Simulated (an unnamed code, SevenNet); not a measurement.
# HgS (P3₂21, No. 154): properties by level of theory

```json
[
 {"level (code)": "SevenNet-0", "equilibrium lattice constant a (Å)": "4.394", "lattice parameter c (Å)": "9.778"},
 {"level (code)": "SevenNet-l3i5", "equilibrium lattice constant a (Å)": "4.415", "lattice parameter c (Å)": "9.768"},
 {"level (code)": "PBE+SOC (unnamed code)", "equilibrium lattice constant a (Å)": "4.487", "lattice parameter c (Å)": "9.741"},
 {"level (code)": "PBEsol+SOC (unnamed code)", "equilibrium lattice constant a (Å)": "4.139", "lattice parameter c (Å)": "9.377"}
]
```

Caveats: the cell's volume is over a tenth larger than the published one with PBE+SOC and with both SevenNet potentials, which were trained on PBE data. The structure is still cinnabar, but PBE lacks the dispersion attraction between its helical chains and sets them too far apart. The unnamed code's density-functional and Hartree–Fock values are scalar-relativistic unless marked +SOC, with PAW data made under PBE.

Computed values are for the static lattice.

The unnamed code is a first-principles code.
